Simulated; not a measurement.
# Energy profile

The step: CH₄S ([CH3][SH]) + CN → CH₃S ([CH3][S]) + HCN ([CH][N]); bonds formed: H1–C4; bonds broken: H1–S2 (atoms numbered as in the saddle structure below).

H1  (-0.163, -0.860, 1.183)
S2  (-0.689, -1.223, -0.061)
C3  (0.409, -0.227, -1.076)
C4  (-0.703, 0.631, 1.764)
N5  (-0.691, 1.758, 2.038)
H6  (-0.037, -0.161, -2.067)
H7  (1.394, -0.689, -1.135)
H8  (0.480, 0.772, -0.647)
(Å)

Electronic energies by CCSD(T) at an estimated basis limit (MP2 extrapolated from triple and quadruple zeta, plus CCSD(T) − MP2 in triple zeta), on PBE0-D4/def2-TZVP structures; C$_{2}$H$_{4}$NS, doublet; no counterpoise correction; spin–orbit coupling, which lowers free halogen atoms and radicals such as OH and SH, is left out. Program: an electronic-structure code. Basis: def2-TZVPP and def2-QZVPP. Cores are frozen in the correlated methods; orbitals are unrestricted. Extrapolation: Hartree–Fock as exp(−7.88 √X), correlation as X^−2.97.

**Question.** Give the profile in eV, counted from the start structure. (To be estimated.)

**Answer.** Computed:
```tsv
point	eV
start structure	0.000
saddle	0.510
end structure	-1.170
separated: HCN (linked as [CH][N]; H1, C4, N5; singlet) + CH$_{3}$S (linked as [CH3][S]; S2, C3, H6, H7, H8; doublet)	-1.021
```

No T1 diagnostic of these runs exceeds 0.046. ⟨S²⟩ of the unrestricted Hartree–Fock references: 0.76 to 1.04 (a pure state has 0.75). The T1 diagnostic is large here, which may signal multireference character or strong orbital relaxation, so CCSD(T) is less sure. The unrestricted reference is spin-contaminated, which hurts MP2 most.

For scale, one of the runs: CCSD(T)/def2-TZVPP, 191 basis functions (an equivalent command: `dft run in.yaml --threads 4`). Time: 2.1 min of wall clock on 4 CPU threads; the host was shared. Peak host memory: 5.4 GiB.
